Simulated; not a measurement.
**BH3O (singlet): inputs that go wrong at a displaced geometry (v2)**

2 inputs are run for BH3O (singlet) as typed; the log has to tell whether the result can be used and what must change.

Computed with an electronic-structure code, Gaussian basis. Level: the settings change from run to run.

### 1 The geometry

The geometry is a PBE0/def2-TZVP stationary point (not a proven minimum) with its atoms shifted at random (size 0.100 Å).

5 atoms, charge 0, spin multiplicity 1.

Atoms are counted from 1 here; the program's logs count them from 0.

Bond lengths: B1–O2 1.345 Å, B1–H3 1.185 Å, B1–H4 1.274 Å, O2–H5 0.927 Å. Angles: O2–B1–H3 120.0°, O2–B1–H4 115.7°, H3–B1–H4 123.0°, B1–O2–H5 121.3°.

Geometry (Å):

```xyz
5

B     0.0952    0.0614    0.7362
O    -0.0696   -0.0891   -0.5906
H     0.0070    1.1365    1.2258
H     0.0901   -1.0144    1.4194
H    -0.0130    0.6336   -1.1679
```

### 2 Try 1

The input, in.yaml:

```yaml
crystal:
  periodic: [false, false, false]
  atoms:
    - {symbol: B, position_ang: [0.095229, 0.061438, 0.736231]}
    - {symbol: O, position_ang: [-0.069645, -0.089125, -0.590550]}
    - {symbol: H, position_ang: [0.006976, 1.136526, 1.225799]}
    - {symbol: H, position_ang: [0.090084, -1.014390, 1.419389]}
    - {symbol: H, position_ang: [-0.012975, 0.633601, -1.167858]}
basis:
  gaussian: {orbitals: cc-pVDZ}
magnetization: {spin_polarized: false}
hamiltonian: {xc: {name: B3LYP}}
correlation: {method: full_ci, electrons: outside_noble_gas}
output: {forces: true}
```

Started as:

```sh
> dft run in.yaml --threads 1 --pin off --events-out ev --progress --plain --max-ram 2393MiB
```

The program printed:

```text
Error: YAML parse error: error: line 13 column 23: unknown variant `full_ci`, expected one of mp2, rpa, ccsd, ccsd_t, bccd, bccd_t, ccsdt, ccsdt_q, ccsdt_q_b, ccsdtq, fci, sc_nevpt2, fic_nevpt4_sd, fic_mrcisd_q, fic_mrcisd_q_relaxed
  --> <input>:13:23
   |
11 | magnetization: {spin_polarized: false}
12 | hamiltonian: {xc: {name: B3LYP}}
13 | correlation: {method: full_ci, electrons: outside_noble_gas}
   |                       ^ unknown variant `full_ci`, expected one of mp2, rpa, ccsd, ccsd_t, bccd, bccd_t, ccsdt, ccsdt_q, ccsdt_q_b, ccsdtq, fci, sc_nevpt2, fic_nevpt4_sd, fic_mrcisd_q, fic_mrcisd_q_relaxed
14 | output: {forces: true}
   |
```

It took 0.03 s on 1 thread of Arm Neoverse V1, shared host.

**Diagnosis.** The run was refused. The method's name isn't one that the program knows. Fix: name one from the list in the message.

### 3 Try 2

The input, in.yaml:

```yaml
crystal:
  periodic: [false, false, false]
  atoms:
    - {symbol: B, position_ang: [0.095229, 0.061438, 0.736231]}
    - {symbol: O, position_ang: [-0.069645, -0.089125, -0.590550]}
    - {symbol: H, position_ang: [0.006976, 1.136526, 1.225799]}
    - {symbol: H, position_ang: [0.090084, -1.014390, 1.419389]}
    - {symbol: H, position_ang: [-0.012975, 0.633601, -1.167858]}
basis:
  gaussian: {orbitals: def2-SVP, fitting: {mean_field: def2-universal-jkfit}}
hamiltonian: {xc: pbe0}
correlation: {active_space: {window: {electrons: 2, orbitals: 2}}}
```

Launched as before.

The program printed:

```text
Error: invalid value for `correlation.active_space`: it starts from restricted Hartree–Fock orbitals; set hamiltonian.xc: hf without magnetization.spin_polarized
```

Wall time 0.03 s (1 thread of Arm Neoverse V1, shared host).

What is wrong: The run was refused. An active space is asked on a functional's orbitals. Cure: start from Hartree-Fock.

### 4 How the runs ended

```csv
try,level,ended,cause,time
1,'full_ci'/cc-pVDZ,refused,the method's name isn't one that the program knows,0.03 s
2,"CASSCF(2,2)/def2-SVP",refused,an active space is asked on a functional's orbitals,0.03 s
```

2 refused.
